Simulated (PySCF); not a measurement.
CHCl₃, triplet, at the geometry of the source list (a higher spin typed on purpose: for a closed-shell molecule this is an excited state); CCSD/6-31G (PySCF).

The PySCF input:
```python
from pyscf import gto, scf, cc

mol = gto.Mole()
mol.atom = '''
    Cl   -0.80000000    1.48110000   -0.43510000
    C     0.00290000    0.00110000    0.11580000
    Cl   -0.90250000   -1.42970000   -0.40560000
    Cl    1.66890000   -0.06370000   -0.48340000
    H     0.03060000    0.01120000    1.20840000
'''
mol.basis = '6-31g'
mol.spin = 2
mol.verbose = 4
mol.build()

mf = scf.UHF(mol)
mf.kernel()

mycc = cc.CCSD(mf)
mycc.kernel()
print('E(CCSD) = %.10f' % mycc.e_tot)
mf.analyze()
```

It wrote (shortened):

```
PySCF version 2.14.0

[INPUT] verbose = 4
[INPUT] num. atoms = 5
[INPUT] num. electrons = 58
[INPUT] charge = 0
[INPUT] spin (= nelec alpha-beta = 2S) = 2
[INPUT] symmetry False subgroup None
[INPUT] Mole.unit = angstrom
[INPUT] Symbol           X                Y                Z      unit          X                Y                Z       unit  Magmom
[...]
nuclear repulsion = 263.271923455643
number of shells = 28
number of NR pGTOs = 164
number of NR cGTOs = 50
basis = 6-31g
ecp = {}

******** <class 'pyscf.scf.uhf.UHF'> ********
method = UHF
initial guess = minao
damping factor = 0
level_shift factor = 0
DIIS = <class 'pyscf.scf.diis.CDIIS'>
diis_start_cycle = 1
diis_space = 8
diis_damp = 0
SCF conv_tol = 1e-09
SCF conv_tol_grad = None
SCF max_cycles = 50
direct_scf = True
direct_scf_tol = 1e-13
number electrons alpha = 30  beta = 28
Set gradient conv threshold to 3.16228e-05
init E= -1417.36224742854

cycle= 1 E= -1416.33861826209  delta_E= 1.02  |g|= 0.43  |ddm|= 5.88

cycle= 2 E= -1416.42459245644  delta_E= -0.086  |g|= 0.313  |ddm|= 2.88

cycle= 3 E= -1416.47763824949  delta_E= -0.053  |g|= 0.0363  |ddm|= 0.931

cycle= 4 E= -1416.48069159501  delta_E= -0.00305  |g|= 0.0185  |ddm|= 0.316
cycle= 5 E= -1416.48205981113  delta_E= -0.00137  |g|= 0.0077  |ddm|= 0.355
cycle= 6 E= -1416.48233647042  delta_E= -0.000277  |g|= 0.00159  |ddm|= 0.231
cycle= 7 E= -1416.48234543452  delta_E= -8.96e-06  |g|= 0.000469  |ddm|= 0.0385
cycle= 8 E= -1416.48234603317  delta_E= -5.99e-07  |g|= 0.000175  |ddm|= 0.00736
cycle= 9 E= -1416.4823461375  delta_E= -1.04e-07  |g|= 9.02e-05  |ddm|= 0.00191
cycle= 10 E= -1416.48234618681  delta_E= -4.93e-08  |g|= 0.000104  |ddm|= 0.000728
cycle= 11 E= -1416.4823460871  delta_E= 9.97e-08  |g|= 5.5e-05  |ddm|= 0.00181
cycle= 12 E= -1416.48234606207  delta_E= 2.5e-08  |g|= 2.5e-05  |ddm|= 0.00115
cycle= 13 E= -1416.4823460603  delta_E= 1.77e-09  |g|= 1.2e-05  |ddm|= 0.000473
cycle= 14 E= -1416.48234606085  delta_E= -5.46e-10  |g|= 6.96e-06  |ddm|= 7.18e-05
Extra cycle  E= -1416.48234606107  delta_E= -2.21e-10  |g|= 6.36e-06  |ddm|= 3.34e-05
converged SCF energy = -1416.48234606107  <S^2> = 2.0363379  2S+1 = 3.0241283

******** <class 'pyscf.cc.uccsd.UCCSD'> ********
CC2 = 0
CCSD nocc = (np.int64(30), np.int64(28)), nmo = (50, 50)
max_cycle = 50
direct = 0
conv_tol = 1e-07
conv_tol_normt = 1e-06
diis_space = 6
diis_start_cycle = 0
diis_start_energy_diff = 1e+09
Init t2, MP2 energy = -0.250476632389159
Init E_corr(UCCSD) = -0.250476632496815
cycle = 1  E_corr(UCCSD) = -0.259190595508948  dE = -0.00871396301  norm(t1,t2) = 0.103131
cycle = 2  E_corr(UCCSD) = -0.269704792795665  dE = -0.0105141973  norm(t1,t2) = 0.0459189
cycle = 3  E_corr(UCCSD) = -0.273037318242096  dE = -0.00333252545  norm(t1,t2) = 0.0303028
cycle = 4  E_corr(UCCSD) = -0.276651345048978  dE = -0.00361402681  norm(t1,t2) = 0.017307
cycle = 5  E_corr(UCCSD) = -0.276276227271425  dE = 0.000375117778  norm(t1,t2) = 0.00743565
cycle = 6  E_corr(UCCSD) = -0.276438210895246  dE = -0.000161983624  norm(t1,t2) = 0.00215822
cycle = 7  E_corr(UCCSD) = -0.276450946773304  dE = -1.27358781e-05  norm(t1,t2) = 0.000927469
cycle = 8  E_corr(UCCSD) = -0.27644892036436  dE = 2.02640894e-06  norm(t1,t2) = 0.000480965
cycle = 9  E_corr(UCCSD) = -0.276443744165471  dE = 5.17619889e-06  norm(t1,t2) = 0.000286277
cycle = 10  E_corr(UCCSD) = -0.276448373902829  dE = -4.62973736e-06  norm(t1,t2) = 0.000132088
cycle = 11  E_corr(UCCSD) = -0.276445671274555  dE = 2.70262827e-06  norm(t1,t2) = 5.46989e-05
cycle = 12  E_corr(UCCSD) = -0.276443291235561  dE = 2.38003899e-06  norm(t1,t2) = 2.06437e-05
cycle = 13  E_corr(UCCSD) = -0.276442779365286  dE = 5.11870276e-07  norm(t1,t2) = 1.23063e-05
cycle = 14  E_corr(UCCSD) = -0.276442702086893  dE = 7.72783931e-08  norm(t1,t2) = 1.06618e-05
cycle = 15  E_corr(UCCSD) = -0.27644280229932  dE = -1.00212428e-07  norm(t1,t2) = 1.03694e-05
[...]
cycle = 45  E_corr(UCCSD) = -0.276442869033342  dE = 2.57070476e-11  norm(t1,t2) = 1.28167e-06
cycle = 46  E_corr(UCCSD) = -0.276442869014754  dE = 1.85874094e-11  norm(t1,t2) = 1.28921e-06
cycle = 47  E_corr(UCCSD) = -0.276442869013988  dE = 7.66053887e-13  norm(t1,t2) = 1.29693e-06
cycle = 48  E_corr(UCCSD) = -0.276442869011832  dE = 2.15655271e-12  norm(t1,t2) = 1.30465e-06
cycle = 49  E_corr(UCCSD) = -0.276442869009651  dE = 2.18092211e-12  norm(t1,t2) = 1.31257e-06
cycle = 50  E_corr(UCCSD) = -0.27644286900727  dE = 2.38065123e-12  norm(t1,t2) = 1.32069e-06
UCCSD not converged
E(UCCSD) = -1416.758788930074  E_corr = -0.2764428690072702
E(CCSD) = -1416.7587889301
**** SCF Summaries ****
Total Energy =                       -1416.482346061067119
Nuclear Repulsion Energy =             263.271923455642820
One-electron Energy =                -2480.596918981921135
Two-electron Energy =                  800.842649465211139
Two-electron Coulomb Energy =          888.990589473813657
DFT Exchange-Correlation Energy =      -88.147940008602518
**** MO energy ****
                             alpha | beta                alpha | beta
[...]
To work with the spin densities directly, `use mulliken_meta_spin()` only printing them here.

 ** Mulliken spin pop alpha/beta on meta-lowdin orthogonal AOs **
 ** Mulliken Spin Density (per AO)  **
spin_pop of  0 Cl 1s        0.00000
spin_pop of  0 Cl 2s       -0.00000
spin_pop of  0 Cl 3s        0.01407
spin_pop of  0 Cl 4s        0.00351
spin_pop of  0 Cl 2px       0.00000
spin_pop of  0 Cl 2py       0.00000
spin_pop of  0 Cl 2pz       0.00000
spin_pop of  0 Cl 3px       0.03679
spin_pop of  0 Cl 3py       0.13037
spin_pop of  0 Cl 3pz       0.30656
spin_pop of  0 Cl 4px       0.00173
spin_pop of  0 Cl 4py       0.00650
spin_pop of  0 Cl 4pz       0.00026
spin_pop of  1 C 1s        0.00000
spin_pop of  1 C 2s        0.30162
spin_pop of  1 C 3s        0.00406
spin_pop of  1 C 2px      -0.08844
spin_pop of  1 C 2py      -0.08857
spin_pop of  1 C 2pz       0.22723
spin_pop of  1 C 3px      -0.00001
spin_pop of  1 C 3py      -0.00002
spin_pop of  1 C 3pz       0.00641
spin_pop of  2 Cl 1s        0.00000
spin_pop of  2 Cl 2s       -0.00000
spin_pop of  2 Cl 3s        0.01407
spin_pop of  2 Cl 4s        0.00351
spin_pop of  2 Cl 2px       0.00000
spin_pop of  2 Cl 2py       0.00000
spin_pop of  2 Cl 2pz       0.00000
spin_pop of  2 Cl 3px       0.04758
spin_pop of  2 Cl 3py       0.12229
spin_pop of  2 Cl 3pz       0.30378
spin_pop of  2 Cl 4px       0.00225
spin_pop of  2 Cl 4py       0.00601
spin_pop of  2 Cl 4pz       0.00022
spin_pop of  3 Cl 1s        0.00000
spin_pop of  3 Cl 2s       -0.00000
spin_pop of  3 Cl 3s        0.01407
spin_pop of  3 Cl 4s        0.00351
spin_pop of  3 Cl 2px       0.00000
spin_pop of  3 Cl 2py      -0.00000
spin_pop of  3 Cl 2pz       0.00000
spin_pop of  3 Cl 3px       0.16576
spin_pop of  3 Cl 3py      -0.00294
spin_pop of  3 Cl 3pz       0.31083
spin_pop of  3 Cl 4px       0.00834
spin_pop of  3 Cl 4py      -0.00019
spin_pop of  3 Cl 4pz       0.00033
spin_pop of  4 H 1s        0.13431
spin_pop of  4 H 2s        0.00416
 ** Mulliken Spin Density (per atom)  **
spin density of  0 Cl =      0.49979
spin density of  1 C =      0.36229
spin density of  2 Cl =      0.49973
spin density of  3 Cl =      0.49972
spin density of  4 H =      0.13847
 ** Mulliken pop alpha/beta on meta-lowdin orthogonal AOs **
 ** Mulliken pop       alpha | beta **
In total            30.00000 | 28.00000
 ** Mulliken atomic charges   ( Nelec_alpha | Nelec_beta ) **
charge of  0Cl =     -0.00978  (     8.75478      8.25499 )
charge of  1C =     -0.21199  (     3.28714      2.92485 )
charge of  2Cl =     -0.01002  (     8.75487      8.25514 )
charge of  3Cl =     -0.01002  (     8.75487      8.25515 )
charge of  4H =      0.24181  (     0.44833      0.30986 )
Dipole moment(X, Y, Z, Debye):  0.05364,  0.02155,  2.15257
```

Convergence was not reached.
